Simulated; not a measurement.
Born–Oppenheimer molecular dynamics of ClH4NSi (7 atoms, charge 0, multiplicity 1). It starts at the highest image of a converged band. Of that band: Neighbouring images differ by up to 1.3 eV, so the band resolves the path poorly. A vibrational analysis at the climbing image gives one clearly imaginary mode, 1342i cm⁻¹: a first-order saddle point.

Level of theory: RKS PBE/def2-SVP.

```yaml
ensemble: NVE (velocity Verlet)
time_step: 0.5 fs
steps_asked: 200
starting_velocities_drawn_for: 300 K
seed: 9479
```

Frames 1 fs apart, positions in Å, forces in eV/Å.

Velocities at 80 fs (Å/ps):

```
Si -3.38 -2.96 -8.95
N 7.26 5.91 14.94
H -33.58 -34.08 -56.09
H -31.94 -31.27 31.95
H -20.50 81.97 -18.32
Cl 1.89 2.56 1.09
H 12.70 -106.05 46.04
```

```xyz
7
Properties=species:S:1:pos:R:3:forces:R:3 time_fs=80 energy_less_start_eV=-1.737 T=2988
Si 0.388 0.012 -0.225 0.87 1.00 -2.36
N 0.813 0.170 1.446 -0.60 0.00 -1.45
H -0.033 0.585 1.821 -0.13 0.05 1.27
H 1.402 -0.431 2.003 0.05 -0.31 0.47
H 1.843 0.197 -1.084 -1.94 -0.30 0.94
Cl -0.935 1.793 -0.369 0.91 -1.24 -0.01
H -0.497 -1.083 -1.041 0.84 0.81 1.15
7
Properties=species:S:1:pos:R:3:forces:R:3 time_fs=81 energy_less_start_eV=-1.663 T=2874
Si 0.384 0.009 -0.234 1.00 0.87 -1.82
N 0.820 0.176 1.461 -0.25 -0.26 -1.80
H -0.068 0.551 1.771 -0.28 0.10 1.52
H 1.369 -0.463 2.037 -0.35 -0.05 0.15
H 1.813 0.277 -1.098 -1.90 -0.48 0.88
Cl -0.933 1.796 -0.368 0.86 -1.36 -0.03
H -0.480 -1.184 -0.990 0.93 1.18 1.08
7
Properties=species:S:1:pos:R:3:forces:R:3 time_fs=82 energy_less_start_eV=-1.617 T=2802
Si 0.381 0.006 -0.244 1.03 0.77 -1.20
N 0.827 0.182 1.474 -0.39 -0.38 -1.71
H -0.104 0.518 1.736 0.06 -0.05 1.51
H 1.334 -0.496 2.072 -0.70 0.27 -0.26
H 1.765 0.353 -1.103 -1.74 -0.63 0.76
Cl -0.931 1.798 -0.367 0.80 -1.45 -0.05
H -0.455 -1.275 -0.928 0.95 1.47 0.94
7
Properties=species:S:1:pos:R:3:forces:R:3 time_fs=83 energy_less_start_eV=-1.593 T=2765
Si 0.379 0.004 -0.254 0.91 0.70 -0.49
N 0.834 0.187 1.486 -0.89 -0.42 -1.47
H -0.141 0.485 1.715 0.65 -0.22 1.36
H 1.292 -0.527 2.105 -0.87 0.52 -0.63
H 1.700 0.423 -1.101 -1.44 -0.73 0.56
Cl -0.929 1.799 -0.366 0.72 -1.51 -0.06
H -0.420 -1.351 -0.857 0.91 1.68 0.74
7
Properties=species:S:1:pos:R:3:forces:R:3 time_fs=84 energy_less_start_eV=-1.577 T=2739
Si 0.377 0.002 -0.265 0.60 0.62 0.33
N 0.840 0.193 1.497 -1.47 -0.45 -1.27
H -0.170 0.449 1.707 1.18 -0.27 1.15
H 1.241 -0.552 2.132 -0.82 0.61 -0.88
H 1.622 0.485 -1.094 -0.94 -0.76 0.25
Cl -0.926 1.801 -0.365 0.62 -1.55 -0.08
H -0.377 -1.412 -0.779 0.83 1.79 0.50
7
Properties=species:S:1:pos:R:3:forces:R:3 time_fs=85 energy_less_start_eV=-1.548 T=2693
Si 0.375 0.000 -0.275 0.11 0.50 1.28
N 0.845 0.197 1.507 -1.94 -0.46 -1.16
H -0.189 0.411 1.710 1.45 -0.16 0.93
H 1.183 -0.572 2.150 -0.58 0.55 -0.99
H 1.535 0.541 -1.085 -0.26 -0.67 -0.20
Cl -0.923 1.801 -0.364 0.51 -1.57 -0.10
H -0.325 -1.455 -0.697 0.71 1.82 0.23
7
Properties=species:S:1:pos:R:3:forces:R:3 time_fs=86 energy_less_start_eV=-1.477 T=2583
Si 0.373 -0.001 -0.285 -0.49 0.33 2.33
N 0.848 0.202 1.516 -2.18 -0.46 -1.17
H -0.194 0.372 1.722 1.39 0.09 0.71
H 1.120 -0.586 2.159 -0.21 0.32 -0.96
H 1.446 0.591 -1.077 0.57 -0.43 -0.76
Cl -0.920 1.802 -0.363 0.39 -1.57 -0.11
H -0.267 -1.481 -0.612 0.54 1.73 -0.05
7
Properties=species:S:1:pos:R:3:forces:R:3 time_fs=87 energy_less_start_eV=-1.347 T=2382
Si 0.370 -0.003 -0.294 -1.00 0.19 3.36
N 0.850 0.206 1.525 -2.12 -0.43 -1.28
H -0.186 0.334 1.741 0.98 0.43 0.51
H 1.054 -0.598 2.159 0.23 -0.03 -0.82
H 1.362 0.636 -1.077 1.34 -0.12 -1.31
Cl -0.917 1.802 -0.362 0.24 -1.55 -0.11
H -0.204 -1.491 -0.527 0.33 1.50 -0.34
7
Properties=species:S:1:pos:R:3:forces:R:3 time_fs=88 energy_less_start_eV=-1.171 T=2112
Si 0.368 -0.004 -0.302 -1.17 0.29 4.12
N 0.851 0.210 1.533 -1.75 -0.42 -1.42
H -0.169 0.299 1.765 0.28 0.83 0.35
H 0.991 -0.610 2.152 0.68 -0.40 -0.67
H 1.290 0.680 -1.089 1.81 0.09 -1.67
Cl -0.914 1.801 -0.361 0.08 -1.51 -0.09
H -0.138 -1.486 -0.446 0.08 1.12 -0.62
7
Properties=species:S:1:pos:R:3:forces:R:3 time_fs=89 energy_less_start_eV=-0.985 T=1824
Si 0.365 -0.005 -0.309 -0.87 0.83 4.44
N 0.851 0.214 1.539 -1.21 -0.49 -1.53
H -0.149 0.273 1.792 -0.53 1.20 0.25
H 0.934 -0.626 2.137 1.07 -0.67 -0.59
H 1.236 0.725 -1.117 1.82 0.01 -1.64
Cl -0.911 1.800 -0.360 -0.09 -1.46 -0.07
H -0.071 -1.470 -0.371 -0.20 0.57 -0.86
7
Properties=species:S:1:pos:R:3:forces:R:3 time_fs=90 energy_less_start_eV=-0.814 T=1559
Si 0.362 -0.006 -0.314 -0.24 1.79 4.28
N 0.849 0.217 1.545 -0.78 -0.69 -1.51
H -0.134 0.258 1.821 -1.09 1.49 0.18
H 0.887 -0.648 2.117 1.34 -0.72 -0.63
H 1.199 0.769 -1.161 1.47 -0.38 -1.24
Cl -0.908 1.799 -0.359 -0.25 -1.39 -0.05
H -0.006 -1.450 -0.304 -0.46 -0.11 -1.03
7
Properties=species:S:1:pos:R:3:forces:R:3 time_fs=91 energy_less_start_eV=-0.670 T=1337
Si 0.359 -0.007 -0.318 0.45 2.90 3.84
N 0.848 0.220 1.549 -0.74 -1.02 -1.32
H -0.129 0.257 1.852 -1.12 1.63 0.07
H 0.854 -0.676 2.091 1.46 -0.50 -0.77
H 1.176 0.810 -1.216 1.00 -0.91 -0.66
Cl -0.905 1.797 -0.358 -0.39 -1.32 -0.03
H 0.055 -1.430 -0.247 -0.66 -0.77 -1.12
```

Of the whole run (100 fs, mean temperature of the second half 2009 K): The conserved energy stayed within 0.38 meV per atom of its start (net change 0.0016 meV per atom), so the integration is sound. The kinetic energy rose, since the run started high on the potential surface and went downhill. A run of 0.1 ps of so small a system gives no equilibrium averages. The orbitals stay closed-shell, which can raise the energy where a bond breaks towards radicals; this wasn't checked here.

The run took 5.3 min on 1 thread of Arm Neoverse V1, on a shared host, peak memory 0.11 GiB.
